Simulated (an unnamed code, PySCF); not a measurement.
System: HSiO2, charge 0, multiplicity 2. SMILES: [Si](O)[O]
Structure (B3LYP-D3(BJ)/def2-TZVP (unnamed code) minimum search):
```
Si
O 1 1.5275
O 1 1.6395 2 124.53
H 3 0.9641 1 118.29 2 -180.00
```
Charge 0, spin multiplicity 2.

Wanted: enthalpy of formation at 298 K, in kcal/mol. Conventions: dispersion terms only where a functional's name holds one; non-relativistic; no spin-orbit coupling; frozen cores in correlated levels; open shells spin-unrestricted. CBS marks a two-point X^-3 extrapolation of the correlation energy; Hartree-Fock from the larger set. [CCSD(T)-MP2]/basis is that difference in the basis named. First-principles rows: single points at B3LYP-D3(BJ) geometries (unnamed code), with unscaled harmonic terms from B3LYP/6-31G* (unnamed code) at its own minima, enthalpies of formation by atomisation with measured atoms.

```tsv
species	coefficient	E at BP86/def2-SVP (PySCF), Eh	E at M06-2X/def2-TZVPD (PySCF), Eh	H(298 K) - E, kcal/mol
[O][Si]O	+1	-440.35990	-440.55786	13.28
H atom	-1	-0.49913	-0.49815	-
O atom	-2	-74.99134	-75.06660	-
Si atom	-1	-289.29781	-289.34926	-
```

The atoms take no thermal term, since their enthalpies of formation at 0 K are used: the result is the sum of coefficient times E, plus the molecule's thermal term, plus number times (enthalpy of formation minus H(298) - H(0)) over the atoms. Measured values of the atoms (G2/97 table in ASE), kcal/mol:

```csv
atom,number,enthalpy of formation of the gas at 0 K,H(298) - H(0) of the element's standard state
H,1,51.63,1.01
O,2,58.99,1.04
Si,1,106.60,0.76
```

Coupled cluster (unnamed code) is a level with limits of its own, used here on species with T1 under 0.025 (0.045 for open shells) and stable references: RI-MP2/CBS(aug-cc-pV(T+d)Z,aug-cc-pV(Q+d)Z)+[CCSD(T)-MP2]/aug-cc-pV(T+d)Z. Value to compare with, RI-MP2/CBS(aug-cc-pV(T+d)Z,aug-cc-pV(Q+d)Z)+[CCSD(T)-MP2]/aug-cc-pV(T+d)Z (unnamed code): -76.6 kcal/mol. 1 Eh = 627.5095 kcal/mol.

**Question.** Compute it at each level from the table, and compare with RI-MP2/CBS(aug-cc-pV(T+d)Z,aug-cc-pV(Q+d)Z)+[CCSD(T)-MP2]/aug-cc-pV(T+d)Z (unnamed code).

**Answer.** 
- BP86/def2-SVP: the sum of coefficient times E is -0.58028 Eh, or -364.13 kcal/mol; the thermal terms add 13.28; the atoms' measured terms add 272.36. Result: -78.5 kcal/mol. Its difference against RI-MP2/CBS(aug-cc-pV(T+d)Z,aug-cc-pV(Q+d)Z)+[CCSD(T)-MP2]/aug-cc-pV(T+d)Z (unnamed code) is -1.9 kcal/mol.
- M06-2X/def2-TZVPD: the sum of coefficient times E is -0.57725 Eh, or -362.23 kcal/mol; the thermal terms add 13.28; the atoms' measured terms add 272.36. Result: -76.6 kcal/mol. Its difference against RI-MP2/CBS(aug-cc-pV(T+d)Z,aug-cc-pV(Q+d)Z)+[CCSD(T)-MP2]/aug-cc-pV(T+d)Z (unnamed code) is 0.0 kcal/mol.
